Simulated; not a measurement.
Molecular dynamics of H₃OSSi

The input (input.yaml):

```yaml
crystal:
  periodic: [false, false, false]
  atoms:
    - { symbol: Si, position_ang: [-0.24189, 0.394466, -0.258357] }
    - { symbol: O, position_ang: [0.848427, -0.864969, -0.048722] }
    - { symbol: S, position_ang: [1.019062, -1.769944, 1.287353] }
    - { symbol: H, position_ang: [-1.620295, -0.112793, -0.10418] }
    - { symbol: H, position_ang: [-0.022915, 0.906777, -1.621259] }
    - { symbol: H, position_ang: [0.017621, 1.446463, 0.745155] }
magnetization:
  spin_polarized: true
  initial_magnetization: 1
basis:
  gaussian: { orbitals: def2-SVP }
hamiltonian:
  xc: hf
md:
  timestep: 0.25
  n_steps: 150
  ensemble: nvt_nose_hoover
  temperature: 400.0
  initial_velocities: maxwell_boltzmann
  seed: 462779
  nose_hoover: { tau: 100.0, chain_length: 5 }
```

Launched with:

```bash
$ dft run input.yaml --threads 1 --pin off --max-ram 2048MiB --backend cpu --events-out ev --progress --plain --runs-dir out
```

It starts from a relaxed structure.

Output, in part (one step line in 6, the closing report, with atoms numbered from 0):

```
md step     0: t =     0.00 fs  T =   400.0 K  F+E_penalty+E_count = -20756.14451519 eV  E_kin = 0.206816 eV  conserved = -20755.93769919 eV  (132 SCF iters)
md step     6: t =     1.50 fs  T =   381.8 K  F+E_penalty+E_count = -20756.13508419 eV  E_kin = 0.197394 eV  conserved = -20755.93769060 eV  (68 SCF iters)
md step    12: t =     3.00 fs  T =   335.1 K  F+E_penalty+E_count = -20756.11091436 eV  E_kin = 0.173245 eV  conserved = -20755.93767422 eV  (66 SCF iters)
md step    18: t =     4.50 fs  T =   276.9 K  F+E_penalty+E_count = -20756.08080412 eV  E_kin = 0.143164 eV  conserved = -20755.93766033 eV  (67 SCF iters)
md step    24: t =     6.00 fs  T =   222.7 K  F+E_penalty+E_count = -20756.05273510 eV  E_kin = 0.115135 eV  conserved = -20755.93765022 eV  (66 SCF iters)
md step    30: t =     7.50 fs  T =   183.9 K  F+E_penalty+E_count = -20756.03265181 eV  E_kin = 0.095106 eV  conserved = -20755.93764172 eV  (66 SCF iters)
md step    36: t =     9.00 fs  T =   169.9 K  F+E_penalty+E_count = -20756.02530223 eV  E_kin = 0.087821 eV  conserved = -20755.93763736 eV  (65 SCF iters)
md step    42: t =    10.50 fs  T =   184.7 K  F+E_penalty+E_count = -20756.03291696 eV  E_kin = 0.095516 eV  conserved = -20755.93764232 eV  (68 SCF iters)
md step    48: t =    12.00 fs  T =   223.0 K  F+E_penalty+E_count = -20756.05257493 eV  E_kin = 0.115282 eV  conserved = -20755.93765726 eV  (41 SCF iters)
md step    54: t =    13.50 fs  T =   268.7 K  F+E_penalty+E_count = -20756.07605141 eV  E_kin = 0.138917 eV  conserved = -20755.93767445 eV  (41 SCF iters)
md step    60: t =    15.00 fs  T =   303.9 K  F+E_penalty+E_count = -20756.09404702 eV  E_kin = 0.157132 eV  conserved = -20755.93768316 eV  (41 SCF iters)
md step    66: t =    16.50 fs  T =   319.4 K  F+E_penalty+E_count = -20756.10180351 eV  E_kin = 0.165156 eV  conserved = -20755.93768084 eV  (41 SCF iters)
md step    72: t =    18.00 fs  T =   317.0 K  F+E_penalty+E_count = -20756.10026027 eV  E_kin = 0.163905 eV  conserved = -20755.93767571 eV  (43 SCF iters)
md step    78: t =    19.50 fs  T =   302.0 K  F+E_penalty+E_count = -20756.09221814 eV  E_kin = 0.156161 eV  conserved = -20755.93767251 eV  (42 SCF iters)
md step    84: t =    21.00 fs  T =   278.5 K  F+E_penalty+E_count = -20756.07976743 eV  E_kin = 0.144009 eV  conserved = -20755.93766794 eV  (43 SCF iters)
md step    90: t =    22.50 fs  T =   251.7 K  F+E_penalty+E_count = -20756.06559645 eV  E_kin = 0.130133 eV  conserved = -20755.93765999 eV  (41 SCF iters)
md step    96: t =    24.00 fs  T =   229.8 K  F+E_penalty+E_count = -20756.05400585 eV  E_kin = 0.118832 eV  conserved = -20755.93765252 eV  (41 SCF iters)
md step   102: t =    25.50 fs  T =   220.5 K  F+E_penalty+E_count = -20756.04886979 eV  E_kin = 0.113982 eV  conserved = -20755.93765177 eV  (43 SCF iters)
md step   108: t =    27.00 fs  T =   224.0 K  F+E_penalty+E_count = -20756.05039384 eV  E_kin = 0.115806 eV  conserved = -20755.93765938 eV  (42 SCF iters)
md step   114: t =    28.50 fs  T =   232.0 K  F+E_penalty+E_count = -20756.05422602 eV  E_kin = 0.119969 eV  conserved = -20755.93766954 eV  (43 SCF iters)
md step   120: t =    30.00 fs  T =   233.7 K  F+E_penalty+E_count = -20756.05470888 eV  E_kin = 0.120821 eV  conserved = -20755.93767379 eV  (43 SCF iters)
md step   126: t =    31.50 fs  T =   223.8 K  F+E_penalty+E_count = -20756.04922398 eV  E_kin = 0.115730 eV  conserved = -20755.93767111 eV  (43 SCF iters)
md step   132: t =    33.00 fs  T =   204.7 K  F+E_penalty+E_count = -20756.03894882 eV  E_kin = 0.105849 eV  conserved = -20755.93766597 eV  (69 SCF iters)
md step   138: t =    34.50 fs  T =   182.0 K  F+E_penalty+E_count = -20756.02683195 eV  E_kin = 0.094113 eV  conserved = -20755.93765970 eV  (69 SCF iters)
md step   144: t =    36.00 fs  T =   162.8 K  F+E_penalty+E_count = -20756.01653149 eV  E_kin = 0.084176 eV  conserved = -20755.93765224 eV  (68 SCF iters)
md step   150: t =    37.50 fs  T =   155.1 K  F+E_penalty+E_count = -20756.01219647 eV  E_kin = 0.080198 eV  conserved = -20755.93764578 eV  (150 SCF iters)
Total energy: -20756.01219647 eV, -762.7693792899 hartree
Atom 0 at    -0.269399     0.429191    -0.310717 Å, force    -0.102714    -0.233875    -0.231902 eV/Å
Atom 1 at     0.890993    -0.752536     0.084591 Å, force    -0.356350     0.535538     0.115117 eV/Å
Atom 2 at     1.032438    -1.861111     1.281447 Å, force    -0.199982     0.541586    -0.432194 eV/Å
Atom 3 at    -1.591854     0.029428     0.214825 Å, force     0.097003    -0.095839     0.163648 eV/Å
Atom 4 at    -0.373827     0.529014    -1.783738 Å, force     0.207083    -0.290833     0.055636 eV/Å
Atom 5 at     0.005498     1.829559     0.119402 Å, force     0.354959    -0.456577     0.329696 eV/Å
Dipole moment:    -0.162664     0.087390     0.095704 e Å
```

The run went to its last step. The conserved energy stayed within 0.01 meV per atom of its start (net change 0.0088 meV per atom), so the integration is sound. The mean temperature of the second half is 44 % below the set value. A run of 0.037 ps of so small a system gives no equilibrium averages.

The same pairs are bonded in the first frame and the last. Pairs count as bonded within 1.25 times the sum of covalent radii (0.12 Å more for H–H).

Last frame:

```xyz
6
Properties=species:S:1:pos:R:3
Si -0.269 0.429 -0.311
O 0.891 -0.752 0.085
S 1.032 -1.861 1.281
H -1.592 0.029 0.215
H -0.374 0.529 -1.784
H 0.005 1.830 0.119
```

The run took 2.9 min on 1 thread of Arm Neoverse V1 (shared host), peak memory 0.13 GiB.
